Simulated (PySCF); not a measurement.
One molecule, one basis, several functionals.

C₄H₆F₂.
SMILES with atom numbers: `[CH3:1]/[CH:2]=[CH:3]\[CH:4]([F:5])[F:6]` (hydrogens: H7, H8, H9 on C1; H10 on C2; H11 on C3; H12 on C4)

Cartesian coordinates in Å at the PBE0-D3(BJ)/def2-SVP level; atoms count from 1:
```
atom  x, y, z in Å
C1     1.6001   -0.2441    0.0219
C2     0.5930    0.7796   -0.3816
C3    -0.7349    0.6970   -0.2589
C4    -1.4749   -0.4593    0.3405
F5    -1.1281   -1.6345   -0.2466
F6    -2.8038   -0.2884    0.1620
H7     1.1500   -1.1315    0.4841
H8     2.1722   -0.5827   -0.8577
H9     2.3336    0.1907    0.7206
H10    0.9954    1.6950   -0.8315
H11   -1.3726    1.5228   -0.5873
H12   -1.2943   -0.5735    1.4260
```

PySCF, def2-SVPD basis, density fitting, gas phase, PBE0-D3(BJ)/def2-SVP geometry; singlet excitations by full TDDFT with frozen cores, triplets by Tamm–Dancoff TDDFT and ionisation energies by ΔSCF, from the lowest of the holes tried. One functional is left out:

```csv
functional,exact exchange (%),HOMO energy (eV),LUMO energy (eV),lowest singlet excitation (eV),lowest triplet excitation (eV),dipole moment (D),mean polarisability (au),vertical ionisation energy (eV)
LDA,0,-6.86,-1.67,6.36,4.51,2.592,55.0,10.18
PBE,0,-6.70,-1.45,6.45,4.28,2.500,54.4,9.96
PBE0,25,-7.85,-0.43,7.01,4.16,2.604,52.4,10.05
BHandHLYP,50,-8.86,0.62,7.17,4.09,2.740,51.1,9.95
```

Predict the row of B3LYP (20 % exact exchange) by straight lines through the other rows, and check it.

```tsv
property	line	computed	computed − line	PBE0 (25 %), for comparison
HOMO energy (eV)	-7.62	-7.64	-0.02	-7.85
LUMO energy (eV)	-0.68	-0.69	-0.01	-0.43
lowest singlet excitation (eV)	6.77	6.86	+0.09	7.01
lowest triplet excitation (eV)	4.25	4.25	0.00	4.16
dipole moment (D)	2.614	2.622	+0.008	2.604
mean polarisability (au)	53.1	52.9	-0.2	52.4
vertical ionisation energy (eV)	10.03	10.10	+0.07	10.05
```

Which of these properties follows the share of exact exchange most closely, and which least?

Most closely the HOMO energy, least the vertical ionisation energy; the correlations over the tabulated rows are HOMO energy -0.998, LUMO energy 0.996, mean polarisability -0.981, lowest singlet excitation 0.958, dipole moment 0.905, lowest triplet excitation -0.832, vertical ionisation energy -0.506. The HOMO energy moves by -0.417 eV for every 10 %. Functionals with the same share still differ in their other parts: at 0 % LDA and PBE differ by 0.16 eV in it.

Wall time of the runs with 12 atoms in the input: TDDFT PBE0/def2-SVPD, 65 s; TDDFT BHandHLYP/def2-SVPD, 66 s; TDDFT B3LYP/def2-SVPD, 67 s; TDDFT LDA/def2-SVPD, 96 s; TDDFT PBE/def2-SVPD, 2.4 min. They ran on one thread of Arm Neoverse N1. The times give a sense of scale, and aren't a controlled comparison. The hosts were shared with other jobs, which can slow a run.
